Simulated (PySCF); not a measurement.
Which level of theory gave which numbers?

C3H4ClO (charge -1).
InChI=1S/C3H5ClO/c1-3(4)2-5/h2,5H,1H3/p-1/b3-2+

The closed-shell ground state was solved 7 times with PySCF (density fitting, gas phase), always in the def2-SVPD basis (142 functions), with these functionals: B3LYP, BHandHLYP, CAM-B3LYP, LC-wPBE, LDA, PBE0 and wB97X-D. Geometry: PBE0-D3(BJ)/def2-SVP; no solvent, vibrations or thermal averaging. The geometry's basis has no diffuse functions, a weakness for an anion. Where the HOMO energy is positive, the finite basis confines the outermost electrons.

```csv
row,total energy (Eh),HOMO (eV),LUMO (eV)
P,-648.8172,0.83,3.85
Q,-651.8325,-1.84,6.02
R,-651.7787,-1.04,4.94
S,-651.6515,-2.54,6.06
T,-651.8224,-1.32,5.09
U,-651.9199,0.12,4.24
V,-651.5303,-0.05,4.53
```

**Question.** Which functional belongs to which row?

**Answer.** P = LDA, Q = wB97X-D, R = BHandHLYP, S = LC-wPBE, T = CAM-B3LYP, U = B3LYP, V = PBE0. By rising HOMO–LUMO gap: LDA (LDA) 3.02 eV; B3LYP (global hybrid, 20 % exact exchange) 4.12 eV; PBE0 (global hybrid, 25 % exact exchange) 4.58 eV; BHandHLYP (global hybrid, 50 % exact exchange) 5.98 eV; CAM-B3LYP (range-separated hybrid) 6.41 eV; wB97X-D (range-separated hybrid) 7.86 eV; LC-wPBE (range-separated hybrid) 8.60 eV. Total energies of different functionals aren't bounds to one another; each is stationary for its own functional.

wB97X-D is run here without its empirical dispersion term; that term would change no orbital, density or response property at a fixed geometry.

Wall-clock times with 9 atoms in the input: TDDFT BHandHLYP/def2-SVPD, 22 s; TDDFT PBE0/def2-SVPD, 22 s; TDDFT B3LYP/def2-SVPD, 22 s; TDDFT wB97X-D/def2-SVPD, 24 s; TDDFT CAM-B3LYP/def2-SVPD, 25 s; TDDFT LDA/def2-SVPD, 26 s; TDDFT LC-wPBE/def2-SVPD, 30 s. They ran on one thread of Arm Neoverse V2. This isn't a like-for-like benchmark. The hosts were shared with other jobs, which can slow a run.
